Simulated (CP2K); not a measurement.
# C2H5NO (SMILES [H]/N=C/CO) at AM1

Aim: the vertical singlet–triplet gap of C2H5NO at AM1, from 2 runs. 

The calculation is run with CP2K 2026.2.

4 further runs of the same task are left out: 2 that didn't finish, 2 set aside as unsound or not needed.

### 1 Starting point

C2H5NO: 9 atoms, total charge 0, spin state singlet. As SMILES, `[H]/N=C/CO`. The shape is that of a GFN2-xTB optimisation. This is one conformer, not always the lowest.

Bond lengths: N1–C2 1.255 Å, C2–C3 1.494 Å, C3–O4 1.397 Å, N1–H5 1.015 Å, C2–H6 1.097 Å, C3–H7 1.101 Å, C3–H8 1.101 Å, O4–H9 0.971 Å. Some angles: N1–C2–C3 118.7°, C2–C3–O4 112.7°, N1–C2–H6 126.3°, C3–C2–H6 115.1°, C2–N1–H5 116.7°, C2–C3–H7 108.7°, C2–C3–H8 108.6°, O4–C3–H7 109.7°, O4–C3–H8 109.8°, C3–O4–H9 105.9°.

### 2 Energy and gradient at AM1

Contents of qs.inp:

```
&global
 project qs
 run_type ENERGY_FORCE
 print_level MEDIUM
&end global
&force_eval
 method QS
 &dft
  charge 0
  multiplicity 1
  &qs
   method AM1
   eps_default 1.0E-10
   &se
    &coulomb
     cutoff [angstrom] 50
     rc_range [angstrom] 0
    &end coulomb
    &exchange
     cutoff [angstrom] 50
     rc_range [angstrom] 0
    &end exchange
   &end se
  &end qs
  &poisson
   periodic NONE
   poisson_solver ANALYTIC
  &end poisson
  &scf
   scf_guess ATOMIC
   eps_scf 1.0E-06
   max_scf 30
   &ot ON
    minimizer DIIS
    preconditioner FULL_ALL
   &end ot
   &outer_scf
    eps_scf 1.0E-06
    max_scf 8
   &end outer_scf
  &end scf
  &print
   &moments
    periodic F
    reference COM
    max_moment 1
   &end moments
   &mo_cubes
    nlumo 3
    nhomo -1
    write_cube F
   &end mo_cubes
   &hirshfeld OFF
   &end hirshfeld
  &end print
 &end dft
 &subsys
  &cell
   abc [angstrom] 13.1 12.3 12.6
   periodic NONE
  &end cell
  &coord
   N     -0.905630     0.505150    -1.013980
   C     -0.493200     0.524370     0.171330
   C      0.620580    -0.393280     0.557530
   O      1.071800    -1.172410    -0.510030
   H     -1.664410     1.139520    -1.243180
   H     -0.873390     1.159940     0.980080
   H      1.452110     0.208530     0.955800
   H      0.270810    -1.045200     1.373450
   H      0.521330    -0.926610    -1.271010
  &end coord
  &topology
   &center_coordinates
   &end center_coordinates
  &end topology
 &end subsys
 &print
  &forces ON
  &end forces
 &end print
&end force_eval
```

Command:

```console
$ OMP_NUM_THREADS=1 cp2k.psmp qs.inp > qs.out
```

Output:

```text
CP2K| version string:                                       CP2K version 2026.2
[...]
 GLOBAL| Method name                                                        CP2K
[...]
 GLOBAL| Run type                                                   ENERGY_FORCE
[...]
                             - Atoms:                                          9
[...]
                             - Spherical basis functions:                     21
[...]
 Number of electrons:                                                         24
[...]
     1 OT DIIS     0.15E+00    0.0     0.46509933       -25.6226039683 -2.56E+01
[...]
     7 OT DIIS     0.15E+00    0.0     0.00000038       -31.3094260025 -7.62E-11
  *** SCF run converged in     7 steps ***
  Core-core repulsion energy [eV]:                           1591.67139456476366
  Core Hamiltonian energy [eV]:                             -1371.02624892293261
  Two-electron integral energy [eV]:                        -2145.23590984607290
  Electronic energy [eV]:                                   -2443.64420384596906
  Total energy [eV]:                                         -851.97280928120529
  Atomic reference energy [eV]:                               850.72161614361846
  Heat of formation [kcal/mol]:                               -28.85320148229873
[...]
 SE_DIPOLE| Moment [Debye]          1.73475518      -2.10693382      -1.46524893
 SE_DIPOLE| Derivative [a.u.]       0.00000000       0.00000000       0.00000000
 *** WARNING in qs_scf_post_se.F:140 :: Printing of MO cube files not ***
 *** implemented for Semi-Empirical method.                           ***
 ENERGY| Total FORCE_EVAL ( QS ) energy [hartree]            -31.309426002462288
 FORCES| Atomic forces [hartree/bohr]
 FORCES|   Atom     x               y               z               |f|
 FORCES|      1 -4.26634665E-02  2.39271768E-02 -4.69008402E-02   6.77670272E-02
 FORCES|      2  4.50879014E-03  5.91753621E-03  2.94848727E-02   3.04089483E-02
 FORCES|      3 -1.72082835E-03  4.37532026E-03  8.80508131E-03   9.98168996E-03
 FORCES|      4  1.40111790E-02 -1.54419932E-02 -7.13010541E-03   2.20364855E-02
 FORCES|      5  9.90984071E-03 -8.85744449E-03  1.10380485E-03   1.33370781E-02
 FORCES|      6 -2.28909168E-03  5.10708371E-03  8.56128618E-03   1.02282875E-02
 FORCES|      7  1.58815118E-02  8.51961254E-03  2.95615391E-03   1.82632160E-02
 FORCES|      8 -5.21432357E-03 -1.39199844E-02  1.04091456E-02   1.81467752E-02
 FORCES|      9  7.57638845E-03 -9.62730741E-03 -7.28939890E-03   1.42555970E-02
 FORCES| Sum    -7.63278329E-16 -9.78384040E-16  9.99200722E-16
 FORCES| Total atomic force                                       1.59318273E-15
[...]
```

It took 0.42 s on 1 thread of Arm Neoverse V2, shared host.

### 3 The triplet at the same level

Contents of job.inp:

```
&GLOBAL
 PROJECT_NAME job
 RUN_TYPE ENERGY_FORCE
 PRINT_LEVEL MEDIUM
&END GLOBAL

&FORCE_EVAL
 METHOD QS
 &DFT
  MULTIPLICITY 3
  SPIN_POLARIZED T
  &QS
   METHOD AM1
   EPS_DEFAULT 1.0E-10
   &SE
    &COULOMB
     CUTOFF [angstrom] 50
     RC_RANGE [angstrom] 0
    &END COULOMB
    &EXCHANGE
     CUTOFF [angstrom] 50
     RC_RANGE [angstrom] 0
    &END EXCHANGE
   &END SE
  &END QS
  &POISSON
   PERIODIC NONE
   POISSON_SOLVER ANALYTIC
  &END POISSON
  &SCF
   SCF_GUESS ATOMIC
   EPS_SCF 1.0E-06
   MAX_SCF 150
   ADDED_MOS 2
   &DIAGONALIZATION
    ALGORITHM STANDARD
   &END DIAGONALIZATION
   &MIXING
    METHOD DIRECT_P_MIXING
    ALPHA 0.4
   &END MIXING
  &END SCF
  &PRINT
   &MOMENTS
    PERIODIC F
    REFERENCE COM
    MAX_MOMENT 1
   &END MOMENTS
   &MO ON
    ENERGIES T
    OCCUPATION_NUMBERS T
    NDIGITS 6
    &EACH
     QS_SCF 0
    &END EACH
    ADD_LAST NUMERIC
   &END MO
   &HIRSHFELD OFF
   &END HIRSHFELD
  &END PRINT
 &END DFT
 &SUBSYS
  &CELL
   ABC 13.1 12.3 12.6
   PERIODIC NONE
  &END CELL
  &COORD
   N     -0.905630     0.505150    -1.013980
   C     -0.493200     0.524370     0.171330
   C      0.620580    -0.393280     0.557530
   O      1.071800    -1.172410    -0.510030
   H     -1.664410     1.139520    -1.243180
   H     -0.873390     1.159940     0.980080
   H      1.452110     0.208530     0.955800
   H      0.270810    -1.045200     1.373450
   H      0.521330    -0.926610    -1.271010
  &END COORD
  &TOPOLOGY
   &CENTER_COORDINATES
   &END CENTER_COORDINATES
  &END TOPOLOGY
 &END SUBSYS
 &PRINT
  &FORCES ON
  &END FORCES
 &END PRINT
&END FORCE_EVAL
```

Command:

```console
$ OMP_NUM_THREADS=1 cp2k.psmp -i job.inp > job.out 2>&1
```

Output:

```text
CP2K| version string:                                       CP2K version 2026.2
[...]
 GLOBAL| Method name                                                        CP2K
[...]
 GLOBAL| Run type                                                   ENERGY_FORCE
[...]
                             - Atoms:                                          9
[...]
                             - Spherical basis functions:                     21
[...]
 Number of electrons:                                                         13
[...]
     1 P_Mix/Diag. 0.40E+00    0.0     0.37785271       -24.5231707128 -2.45E+01
[...]
    23 DIIS/Diag.  0.58E-06    0.0     0.00000022       -31.1964439022 -1.51E-11
  *** SCF run converged in    23 steps ***
  Core-core repulsion energy [eV]:                           1591.67139456476366
  Core Hamiltonian energy [eV]:                             -1368.49761703074523
  Two-electron integral energy [eV]:                        -2144.14437503198587
  Electronic energy [eV]:                                   -2440.56980454673794
  Total energy [eV]:                                         -848.89840998197451
  Atomic reference energy [eV]:                               850.72161614361846
  Heat of formation [kcal/mol]:                                42.04413622915409
[...]
 SE_DIPOLE| Moment [Debye]          2.24479130      -2.10365393      -0.05593009
 SE_DIPOLE| Derivative [a.u.]       0.00000000       0.00000000       0.00000000
 ENERGY| Total FORCE_EVAL ( QS ) energy [hartree]            -31.196443902189806
 FORCES| Atomic forces [hartree/bohr]
 FORCES|   Atom     x               y               z               |f|
 FORCES|      1 -1.04838104E-01  7.61136157E-02 -6.54422037E-02   1.45144730E-01
 FORCES|      2  6.49227160E-02 -3.14774896E-02  8.58352105E-02   1.12131507E-01
 FORCES|      3 -7.26618909E-03  1.26847821E-02  1.82695705E-02   2.33982565E-02
 FORCES|      4  1.19515846E-02 -1.58759993E-02 -1.42734246E-02   2.44666789E-02
 FORCES|      5  1.64490005E-02 -2.61746972E-02 -3.12292041E-02   4.39425486E-02
 FORCES|      6 -7.22003080E-03  6.02613930E-03 -2.31270648E-03   9.68461723E-03
 FORCES|      7  1.66387257E-02  7.83408963E-03  2.66581640E-03   1.85829688E-02
 FORCES|      8 -4.56795372E-03 -1.47420657E-02  1.01561420E-02   1.84754411E-02
 FORCES|      9  1.39302510E-02 -1.43883751E-02 -3.66920056E-03   2.03602619E-02
 FORCES| Sum    -2.70616862E-16 -4.85722573E-16 -1.85962357E-15
 FORCES| Total atomic force                                       1.94096876E-15
[...]
```

Run time: 0.26 s. Hardware: 1 thread of Arm Neoverse V2, shared host.

### 4 Results

At AM1:

| quantity | value |
| --- | --- |
| singlet: total energy | -31.30943 Eh |
| singlet: dipole moment | 3.10 D |
| singlet: heat of formation at this unrelaxed shape | -28.9 kcal/mol |
| singlet: largest force on an atom | 3.485 eV/Å |
| triplet: total energy | -31.19644 Eh |
| triplet: dipole moment | 3.08 D |
| triplet: HOMO energy (highest over α and β) | -7.71 eV |
| triplet: LUMO energy (lowest over α and β) | -1.99 eV |
| triplet: heat of formation at this unrelaxed shape | 42.0 kcal/mol |
| triplet: largest force on an atom | 7.464 eV/Å |
| vertical energy of the triplet above the singlet | 3.074 eV |

What this shows: At this shape the triplet lies 3.07 eV (297 kJ/mol) above the singlet. The largest force (singlet) is 3.48 eV/Å: the shape isn't a stationary point for this species at this level.
